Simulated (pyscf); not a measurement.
Four-centre exchange: H₂Al–Cl + H₂C=CH₂ -> H₂Al–Cl + H₂C=CH₂

Gas phase, singlet surface, charge 0. Bonds broken: Al2–H3, C5–H7. Bonds formed: Al2–H7, H3–C5. Optimised with ωB97X-D3(BJ)/def2-SVP in PySCF. Correlated levels are frozen-core, on RHF or UHF. ΔMP2 is the change of the MP2 total energy from the triple- to the quadruple-zeta basis.

Transition state (Å):

```xyz
10

Cl     0.0632    -3.3300     0.3983
Al    -0.8133    -1.4571     0.7629
H     -1.1890    -0.7370    -0.7189
H     -1.8184    -1.0429     1.8840
C     -0.1396     0.0543    -0.7110
C     -0.3949     1.3814    -0.9207
H      0.3387    -0.2549     0.4743
H      0.5520    -0.4671    -1.3856
H      0.0992     1.8801    -1.7554
H     -1.0716     1.9586    -0.2874
```

One imaginary mode, 1130i cm⁻¹; descent along it reached the two sides named, in the forms told below.

```tsv
bond	change	reactant side (Å)	saddle	product side
Al2–H3	breaks	1.582	1.690	2.8
C5–H7	breaks	1.096	1.315	2.9
Al2–H7	forms	2.8	1.690	1.582
H3–C5	forms	2.9	1.314	1.096
```

Electronic energies relative to the separated reactants (kJ/mol):

| level | barrier | reaction energy | reverse barrier |
|---|---|---|---|
| ωB97X-D3(BJ)/def2-TZVP | 216.6 | 0.0 | 216.6 |
| PBE/def2-TZVP | 168.6 | 0.0 | 168.6 |
| r²SCAN/def2-TZVP | 175.5 | 0.0 | 175.5 |
| B3LYP-D3(BJ)/def2-TZVP | 203.6 | 0.0 | 203.6 |
| PBE0-D3(BJ)/def2-TZVP | 182.9 | 0.0 | 182.9 |
| M06-2X/def2-TZVP | 205.9 | 0.0 | 205.9 |
| ωB97M-D3(BJ)/def2-TZVP | 219.7 | 0.0 | 219.7 |
| HF/def2-TZVP | 312.9 | 0.0 | 312.9 |
| MP2/def2-QZVPP | 213.5 | 0.0 | 213.5 |
| CCSD/def2-TZVPP | 239.0 | 0.0 | 239.0 |
| CCSD(T)/def2-TZVPP | 223.2 | 0.0 | 223.2 |
| CCSD(T)/def2-TZVPP + ΔMP2(QZVPP) | 220.3 | 0.0 | 220.3 |

With CCSD(T)/def2-TZVPP + ΔMP2(QZVPP) energies and thermal terms (ideal gas, 1 atm, RRHO with modes under 100 cm⁻¹ raised to 100, one conformer, R ln 2 for chiral ones without a mode under 150 cm⁻¹), in kJ/mol:

```
T (K)    ΔH‡    ΔG‡   ΔH   ΔG
-----  -----  -----  ---  ---
298    217.1  261.6  0.0  0.0
600    218.5  306.2  0.0  0.0
900    221.3  349.5  0.0  0.0
1200   224.5  391.8  0.0  0.0
```

On the reactant side the descent ends in a bound adduct (not fully relaxed), 62.3 kJ/mol under the separated species and 278.9 kJ/mol under the saddle at ωB97X-D3(BJ)/def2-TZVP. On the product side the descent ends in a bound adduct, 62.4 kJ/mol under the separated species and 279.0 kJ/mol under the saddle at ωB97X-D3(BJ)/def2-TZVP. At the saddle there is also a short Al–C contact that neither side keeps. The same reactants have a lower exit, to H₃C–CH₂–AlH–Cl (barrier +10.0 kJ/mol at ωB97M-D3(BJ)/def2-TZVP, against +219.7 kJ/mol here). This is the saddle that the search found; another between the same sides may lie lower. The CCSD(T) − MP2 part came from the unnamed code, without density fitting, on the same reference.
